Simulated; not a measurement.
**Worked example: correlation energy of HB–Si–O, singlet**

Geometry: a PBE0/def2-TZVP stationary point for this spin, not checked as a minimum.

```
atom   x (Å)    y (Å)    z (Å)
   B  0.0000  -0.4092   1.8898
  Si  0.0000   0.2878  -0.0128
   O  0.0000  -0.2521  -1.4313
   H  0.0000   0.3706   2.8062
```

Basis cc-pVDZ. Correlated methods freeze the noble-gas cores, which leaves 14 electrons in 44 orbitals. Prefix R: restricted or restricted open-shell reference.

Full CI isn't at hand for all of this; RCCSDTQ serves as the reference, and is uncertain by about the last step of the cluster series.

Runs differ by some tens of microhartree through their thresholds, so steps under 0.03 kcal/mol mean nothing.

| level | total energy (hartree) |
| --- | --- |
| RHF | -388.915665 |
| RMP2 | -389.269593 |
| RCCSD | -389.294771 |
| RCCSD(T) | -389.313007 |
| RCCSDT | -389.314764 |
| RCCSDT(Q) | -389.317519 |
| RCCSDTQ | -389.316986 |

What is the correlation energy at RCCSDTQ, and what share of it do RMP2 and RCCSD(T) recover?

E(corr) = -389.316986 − (-388.915665) = -0.401321 hartree = -10.921 eV. RMP2: -0.353928 / -0.401321 = 88.19 %. RCCSD(T): -0.397342 / -0.401321 = 99.01 %.

By how many kcal/mol does RCCSD(T) miss RCCSDTQ (1 hartree = 627.509 kcal/mol), and which steps make up the rest?

-389.313007 − (-389.316986) = 0.003979 hartree = 2.50 kcal/mol. Steps: RCCSDT − RCCSD(T) = -1.10, RCCSDT(Q) − RCCSDT = -1.73, RCCSDTQ − RCCSDT(Q) = 0.33 kcal/mol. With more than one leading determinant such errors change with state and geometry, and needn't cancel in differences.

Timing: 46 timed runs behind this (inputs of 4 atoms) needed 0.63 to 82 s of wall time each (median 5.4 s), on 1 to 2 threads of AMD EPYC 7R13, plus one NVIDIA H100 GPU for 6 of the runs. Among them: PBE/cc-pVDZ (3 runs), 1.7 to 3.7 s each on one thread; CCSDTQ/cc-pVDZ, 82 s on one NVIDIA H100 GPU, with 2 threads. This isn't a like-for-like benchmark. The hosts and some GPUs were shared with other jobs. The program was a development build.
